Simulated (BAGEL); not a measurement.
**One shape, several levels: triplet C3H3FO**

Aim: a comparison of 4 runs (ROHF/6-31G*, UHF/6-31G*, ROHF/cc-pVDZ, UHF/cc-pVDZ) of triplet C3H3FO. 

The calculation is run with BAGEL 1.2.2.

**1. The molecule**

C3H3FO has 8 atoms, charge 0, and is taken as a triplet. As SMILES of the parent species, `F/C=C1\CO1`. The shape is that of a GFN2-xTB optimisation. That shape belongs to the parent species and isn't relaxed for this state.

Bond lengths: F1–C2 1.349 Å, C2–C3 1.307 Å, C3–C4 1.438 Å, C3–O5 1.343 Å, C4–O5 1.431 Å, C2–H6 1.077 Å, C4–H7 1.083 Å, C4–H8 1.083 Å. Some angles: F1–C2–C3 120.5°, C2–C3–C4 156.6°, C2–C3–O5 141.5°, C4–C3–O5 61.9°, C3–C4–O5 55.8°, C3–O5–C4 62.3°, F1–C2–H6 113.5°, C3–C2–H6 126.0°, C3–C4–H7 119.7°, C3–C4–H8 119.7°.

**2. The energy at ROHF/6-31G(d) (density fitting with qzvpp-jkfit, spherical functions) (run 1)**

The input, job.json:

```json
{ "bagel" : [

{
  "title" : "molecule",
  "basis" : "6-31gs.json",
  "df_basis" : "qzvpp-jkfit",
  "angstrom" : true,
  "geometry" : [
    { "atom" : "F", "xyz" : [   -0.528810,    0.703620,    2.084190 ] },
    { "atom" : "C", "xyz" : [   -0.204900,    1.107630,    0.838230 ] },
    { "atom" : "C", "xyz" : [    0.028820,    0.231420,   -0.103600 ] },
    { "atom" : "C", "xyz" : [    0.165950,   -1.076450,   -0.685450 ] },
    { "atom" : "O", "xyz" : [    0.361730,    0.147350,   -1.401700 ] },
    { "atom" : "H", "xyz" : [   -0.167420,    2.178800,    0.730700 ] },
    { "atom" : "H", "xyz" : [    1.063180,   -1.654640,   -0.502120 ] },
    { "atom" : "H", "xyz" : [   -0.718550,   -1.637730,   -0.960260 ] }
  ]
},
{
  "title" : "rohf",
  "nopen" : 2
},
{
  "title" : "print",
  "file" : "orbitals.molden",
  "orbitals" : true
}

]}
```

The basis set 6-31G* is read from a file made from the Basis Set Exchange's data (not shown).

Run with:

```bash
$ BAGEL_NUM_THREADS=1 BAGEL job.json > job.out
```

Log:

```text
* using 1 threads per process

  ===============================================================
  ===============================================================

  *** Geometry ***

  { "atom" : "F", "xyz" : [     -0.999306,      1.329649,      3.938548 ] },
  { "atom" : "C", "xyz" : [     -0.387205,      2.093117,      1.584025 ] },
  { "atom" : "C", "xyz" : [      0.054462,      0.437320,     -0.195776 ] },
  { "atom" : "C", "xyz" : [      0.313600,     -2.034196,     -1.295313 ] },
  { "atom" : "O", "xyz" : [      0.683571,      0.278451,     -2.648829 ] },
  { "atom" : "H", "xyz" : [     -0.316378,      4.117335,      1.380823 ] },
  { "atom" : "H", "xyz" : [      2.009119,     -3.126816,     -0.948869 ] },
  { "atom" : "H", "xyz" : [     -1.357863,     -3.094861,     -1.814628 ] },

  Number of auxiliary basis functions:      433

  Since a DF basis is specified, we compute 2- and 3-index integrals:
    o Being stored without compression. Storage requirement is 0.020 GB

  Number of basis functions:       76
  Number of electrons      :       38

    * METHOD: MOLECULE                             0.30

  *** Open-shell HF ***

  === Nuclear Repulsion ===
   160.9916967920

      * DIIS with orbital gradients will be used.

  === ROHF iteration (6-31gs.json) ===
      0       -289.07483504          0.04077343           0.13
      1       -289.18367864          0.03116409           0.13
      2       -289.22493529          0.02350730           0.13
      3       -289.28115226          0.00174960           0.13
      4       -289.28238466          0.00107661           0.13
      5       -289.28308519          0.00051918           0.13
      6       -289.28369619          0.00035859           0.13
      7       -289.28408882          0.00022850           0.13
      8       -289.28423471          0.00015494           0.13
      9       -289.28429832          0.00017898           0.13
[... 23 lines of this table left out ...]
     33       -289.28419514          0.00000002           0.13
     34       -289.28419514          0.00000002           0.13
     35       -289.28419514          0.00000001           0.13
     36       -289.28419514          0.00000001           0.13
    * SCF iteration converged.

    * S^2 (ROHF) is 2.0000

    * Permanent dipole moment:
           (   -0.041328,     0.230813,     0.170545) a.u.

    * METHOD: ROHF                                 4.98

    * METHOD: PRINT                                0.03

  ===============================================================
```

It took 5.7 s on 1 thread of Arm Neoverse N1, shared host; peak memory 0.096 GiB.

**3. A single-point energy at UHF/6-31G(d) (density fitting with qzvpp-jkfit, spherical functions) (run 2)**

job.json, as its differences from that of step 2:

```diff
@@ -18,11 +18,4 @@
 },
-{
-  "title" : "rohf",
-  "nopen" : 2
-},
-{
-  "title" : "print",
-  "file" : "orbitals.molden",
-  "orbitals" : true
-}
+{ "title" : "uhf", "nopen" : 2 },
+{ "title" : "print", "file" : "orbitals.molden", "orbitals" : true }
```

The basis set 6-31G* is read from a file made from the Basis Set Exchange's data (not shown).

Run with:

```bash
$ BAGEL_NUM_THREADS=1 BAGEL job.json > job.out
```

Log:

```text
* using 1 threads per process

  ===============================================================
  ===============================================================

  *** Geometry ***

  { "atom" : "F", "xyz" : [     -0.999306,      1.329649,      3.938548 ] },
  { "atom" : "C", "xyz" : [     -0.387205,      2.093117,      1.584025 ] },
  { "atom" : "C", "xyz" : [      0.054462,      0.437320,     -0.195776 ] },
  { "atom" : "C", "xyz" : [      0.313600,     -2.034196,     -1.295313 ] },
  { "atom" : "O", "xyz" : [      0.683571,      0.278451,     -2.648829 ] },
  { "atom" : "H", "xyz" : [     -0.316378,      4.117335,      1.380823 ] },
  { "atom" : "H", "xyz" : [      2.009119,     -3.126816,     -0.948869 ] },
  { "atom" : "H", "xyz" : [     -1.357863,     -3.094861,     -1.814628 ] },

  Number of auxiliary basis functions:      433

  Since a DF basis is specified, we compute 2- and 3-index integrals:
    o Being stored without compression. Storage requirement is 0.020 GB

  Number of basis functions:       76
  Number of electrons      :       38

    * METHOD: MOLECULE                             0.30

  *** Open-shell HF ***

  === Nuclear Repulsion ===
   160.9916967920

      * DIIS with orbital gradients will be used.

  === UHF iteration (6-31gs.json) ===
      0       -289.07483504          0.04077343           0.13
      1       -289.19210819          0.03072520           0.13
      2       -289.23510463          0.02289997           0.13
      3       -289.28815818          0.00159552           0.13
      4       -289.28939887          0.00093615           0.13
      5       -289.29001878          0.00047184           0.13
      6       -289.29059642          0.00035164           0.13
      7       -289.29104551          0.00025144           0.13
      8       -289.29127583          0.00016757           0.13
      9       -289.29136746          0.00017853           0.13
[... 51 lines of this table left out ...]
     61       -289.29132507          0.00000001           0.13
     62       -289.29132507          0.00000001           0.13
     63       -289.29132507          0.00000001           0.13
     64       -289.29132507          0.00000001           0.13
    * SCF iteration converged.

    * S^2 (UHF) is 2.0250

    * Permanent dipole moment:
           (   -0.053919,     0.242398,     0.220004) a.u.

    * METHOD: UHF                                  8.56

    * METHOD: PRINT                                0.03

  ===============================================================
```

It took 9.3 s on 1 thread of Arm Neoverse N1, shared host; peak memory 0.097 GiB.

**4. A single-point energy at ROHF/cc-pVDZ (density fitting with qzvpp-jkfit) (run 3)**

The input, hf.json:

```json
{ "bagel": [

{
  "title": "molecule",
  "basis": "cc-pvdz.json",
  "df_basis": "qzvpp-jkfit",
  "angstrom": true,
  "geometry": [
    { "atom": "F", "xyz": [   -0.528810,    0.703620,    2.084190 ] },
    { "atom": "C", "xyz": [   -0.204900,    1.107630,    0.838230 ] },
    { "atom": "C", "xyz": [    0.028820,    0.231420,   -0.103600 ] },
    { "atom": "C", "xyz": [    0.165950,   -1.076450,   -0.685450 ] },
    { "atom": "O", "xyz": [    0.361730,    0.147350,   -1.401700 ] },
    { "atom": "H", "xyz": [   -0.167420,    2.178800,    0.730700 ] },
    { "atom": "H", "xyz": [    1.063180,   -1.654640,   -0.502120 ] },
    { "atom": "H", "xyz": [   -0.718550,   -1.637730,   -0.960260 ] }
  ]
},
{
  "title": "rohf",
  "nopen": 2
},
{
  "title": "print",
  "file": "orbitals.molden",
  "orbitals": true
}

]}
```

The basis set cc-pVDZ is read from a file made from the Basis Set Exchange's data (not shown).

Run with:

```bash
$ BAGEL_NUM_THREADS=1 BAGEL hf.json > hf.out
```

Log:

```text
* using 1 threads per process

  ===============================================================
  ===============================================================

  *** Geometry ***

  { "atom" : "F", "xyz" : [     -0.999306,      1.329649,      3.938548 ] },
  { "atom" : "C", "xyz" : [     -0.387205,      2.093117,      1.584025 ] },
  { "atom" : "C", "xyz" : [      0.054462,      0.437320,     -0.195776 ] },
  { "atom" : "C", "xyz" : [      0.313600,     -2.034196,     -1.295313 ] },
  { "atom" : "O", "xyz" : [      0.683571,      0.278451,     -2.648829 ] },
  { "atom" : "H", "xyz" : [     -0.316378,      4.117335,      1.380823 ] },
  { "atom" : "H", "xyz" : [      2.009119,     -3.126816,     -0.948869 ] },
  { "atom" : "H", "xyz" : [     -1.357863,     -3.094861,     -1.814628 ] },

  Number of auxiliary basis functions:      433

  Since a DF basis is specified, we compute 2- and 3-index integrals:
    o Being stored without compression. Storage requirement is 0.025 GB

  Number of basis functions:       85
  Number of electrons      :       38

    * METHOD: MOLECULE                             0.32

  *** Open-shell HF ***

  === Nuclear Repulsion ===
   160.9916967920

      * DIIS with orbital gradients will be used.

  === ROHF iteration (cc-pvdz.json) ===
      0       -289.10922839          0.02720708           0.15
      1       -289.21906796          0.02214904           0.15
      2       -289.25637939          0.01566822           0.15
      3       -289.30407423          0.00180025           0.14
      4       -289.30553159          0.00092468           0.15
      5       -289.30627452          0.00050144           0.15
      6       -289.30692529          0.00037127           0.15
      7       -289.30742487          0.00024130           0.15
      8       -289.30766400          0.00015784           0.15
      9       -289.30775288          0.00017226           0.15
[... 24 lines of this table left out ...]
     34       -289.30763225          0.00000002           0.15
     35       -289.30763225          0.00000002           0.15
     36       -289.30763225          0.00000001           0.15
     37       -289.30763225          0.00000001           0.15
    * SCF iteration converged.

    * S^2 (ROHF) is 2.0000

    * Permanent dipole moment:
           (   -0.065590,     0.260949,     0.266076) a.u.

    * METHOD: ROHF                                 5.94

    * METHOD: PRINT                                0.03

  ===============================================================
```

Run time: 6.6 s. Hardware: 1 thread of Arm Neoverse N1, shared host; peak memory 0.11 GiB.

**5. A single-point energy at UHF/cc-pVDZ (density fitting with qzvpp-jkfit) (run 4)**

The input, input.json:

```json
{ "bagel": [

{
  "title": "molecule",
  "basis": "cc-pvdz.json",
  "df_basis": "qzvpp-jkfit",
  "angstrom": "true",
  "geometry": [
    { "atom": "F", "xyz": [      -0.528810,       0.703620,       2.084190 ] },
    { "atom": "C", "xyz": [      -0.204900,       1.107630,       0.838230 ] },
    { "atom": "C", "xyz": [       0.028820,       0.231420,      -0.103600 ] },
    { "atom": "C", "xyz": [       0.165950,      -1.076450,      -0.685450 ] },
    { "atom": "O", "xyz": [       0.361730,       0.147350,      -1.401700 ] },
    { "atom": "H", "xyz": [      -0.167420,       2.178800,       0.730700 ] },
    { "atom": "H", "xyz": [       1.063180,      -1.654640,      -0.502120 ] },
    { "atom": "H", "xyz": [      -0.718550,      -1.637730,      -0.960260 ] }
  ]
},

{
  "title": "uhf",
  "nopen": 2
},

{
  "title": "print",
  "file": "orbitals.molden",
  "orbitals": "true"
}

]}
```

The basis set cc-pVDZ is read from a file made from the Basis Set Exchange's data (not shown).

Run with:

```bash
$ BAGEL_NUM_THREADS=1 BAGEL input.json > input.out
```

Log:

```text
* using 1 threads per process

  ===============================================================
  ===============================================================

  *** Geometry ***

  { "atom" : "F", "xyz" : [     -0.999306,      1.329649,      3.938548 ] },
  { "atom" : "C", "xyz" : [     -0.387205,      2.093117,      1.584025 ] },
  { "atom" : "C", "xyz" : [      0.054462,      0.437320,     -0.195776 ] },
  { "atom" : "C", "xyz" : [      0.313600,     -2.034196,     -1.295313 ] },
  { "atom" : "O", "xyz" : [      0.683571,      0.278451,     -2.648829 ] },
  { "atom" : "H", "xyz" : [     -0.316378,      4.117335,      1.380823 ] },
  { "atom" : "H", "xyz" : [      2.009119,     -3.126816,     -0.948869 ] },
  { "atom" : "H", "xyz" : [     -1.357863,     -3.094861,     -1.814628 ] },

  Number of auxiliary basis functions:      433

  Since a DF basis is specified, we compute 2- and 3-index integrals:
    o Being stored without compression. Storage requirement is 0.025 GB

  Number of basis functions:       85
  Number of electrons      :       38

    * METHOD: MOLECULE                             0.32

  *** Open-shell HF ***

  === Nuclear Repulsion ===
   160.9916967920

      * DIIS with orbital gradients will be used.

  === UHF iteration (cc-pvdz.json) ===
      0       -289.10922839          0.02720708           0.15
      1       -289.22734260          0.02174177           0.15
      2       -289.26626292          0.01522966           0.15
      3       -289.31119946          0.00161440           0.15
      4       -289.31263523          0.00081202           0.15
      5       -289.31328828          0.00045574           0.15
      6       -289.31388700          0.00035207           0.15
      7       -289.31439177          0.00025070           0.16
      8       -289.31469774          0.00016936           0.15
      9       -289.31481580          0.00016659           0.15
[... 68 lines of this table left out ...]
     78       -289.31477676          0.00000001           0.15
     79       -289.31477676          0.00000001           0.15
     80       -289.31477676          0.00000001           0.15
     81       -289.31477676          0.00000001           0.15
    * SCF iteration converged.

    * S^2 (UHF) is 2.0259

    * Permanent dipole moment:
           (   -0.076672,     0.262086,     0.309282) a.u.

    * METHOD: UHF                                 12.45

    * METHOD: PRINT                                0.04

  ===============================================================
```

Run time: 13 s. Hardware: 1 thread of Arm Neoverse N1, shared host; peak memory 0.11 GiB.

**6. Overview of the runs**

```tsv
run	level	energy (Eh)	dipole moment (D)	⟨S²⟩	wall time
1	ROHF/6-31G* (density fitting with qzvpp-jkfit, spherical functions)	-289.284195	0.74	2.000	5.7 s
2	UHF/6-31G* (density fitting with qzvpp-jkfit, spherical functions)	-289.291325	0.84	2.025	9.3 s
3	ROHF/cc-pVDZ (density fitting with qzvpp-jkfit)	-289.307632	0.96	2.000	6.6 s
4	UHF/cc-pVDZ (density fitting with qzvpp-jkfit)	-289.314777	1.05	2.026	13 s
```

**7. Outcome**

| quantity | value |
| --- | --- |
| run 4: total energy | -289.31478 Eh |
| run 4: dipole moment | 1.05 D |
| run 4: ⟨S²⟩ | 2.026 |

**Reading.** The dipole moment runs from 0.74 D (ROHF/6-31G*) to 1.05 D (UHF/cc-pVDZ). The two ends differ in method and basis. All runs together took 35 s, the longest 13 s.
